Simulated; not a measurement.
# What a trial cell of Cd3Sn relaxes into

Level of theory: DFT PBE, scalar-relativistic, plane waves, PAW. Cutoff 420 eV, Γ-centred k mesh, Gaussian smearing, no spin polarisation in the final step.

The start puts Cd3Sn on the BiF3 (D0_3) structure type (Fm-3m, No. 225), with Sn in place of Bi, Cd in place of F, at a guessed volume.

```xyz
4
Lattice="0.0000 3.8162 3.8162 3.8162 0.0000 3.8162 3.8162 3.8162 0.0000" Properties=species:S:1:pos:R:3 pbc="T T T"
Cd    3.8162    3.8162    3.8162
Cd    1.9081    1.9081    1.9081
Cd    5.7243    5.7243    5.7243
Sn    0.0000    0.0000    0.0000
```

Cell and atoms relax at zero pressure; the relaxation can't lower the symmetry of the start. After a coarse first stage the cell is made exact in the group found at 0.06 Å.

Formation energies are uncorrected and refer to the elements' standard structures at the same level.

Q: What does it relax into?

A: It keeps Fm-3m (No. 225). The result has the BiF3 (D0_3) structure. Conventional cell: a = 7.354 Å. Cd on Wyckoff site b (1 atom of the primitive cell) has 8 Cd at 3.18 Å and 6 Sn at 3.68 Å; around Cd on Wyckoff site c (2 atoms of the primitive cell) lie 4 Cd at 3.18 Å, 4 Sn at 3.18 Å and 6 Cd at 3.68 Å; around Sn lie 8 Cd at 3.18 Å and 6 Cd at 3.68 Å.

```cif
data_structure
_symmetry_space_group_name_H-M 'Fm-3m'
_symmetry_Int_Tables_number 225
_cell_length_a 7.3543
_cell_length_b 7.3543
_cell_length_c 7.3543
_cell_angle_alpha 90.000
_cell_angle_beta 90.000
_cell_angle_gamma 90.000
_cell_volume 397.76
loop_
_atom_site_label
_atom_site_type_symbol
_atom_site_symmetry_multiplicity
_atom_site_Wyckoff_symbol
_atom_site_fract_x
_atom_site_fract_y
_atom_site_fract_z
_atom_site_occupancy
Cd1 Cd 4 b 0.50000 0.00000 0.00000 1
Cd2 Cd 8 c 0.25000 0.75000 0.75000 1
Sn1 Sn 4 a 0.00000 0.00000 0.00000 1
```

Q: What are its volume, energy, density and gap?

A: The volume per atom is 24.86 Å³. The density is 7.61 g/cm³. The energy over the elements is 0.09 eV/atom and the gap on the 12×12×12 mesh is 0 eV (a metal).

The final run used a 12×12×12 mesh on its 4-atom cell and 0.10 eV smearing. The k mesh leaves about 4 meV/atom of noise in metals. A structure relaxed within its symmetry needn't be a true minimum.

Cost: 3 runs of about 1 core-minutes in all, on Intel Xeon Platinum 8375C (Ice Lake) (shared hosts).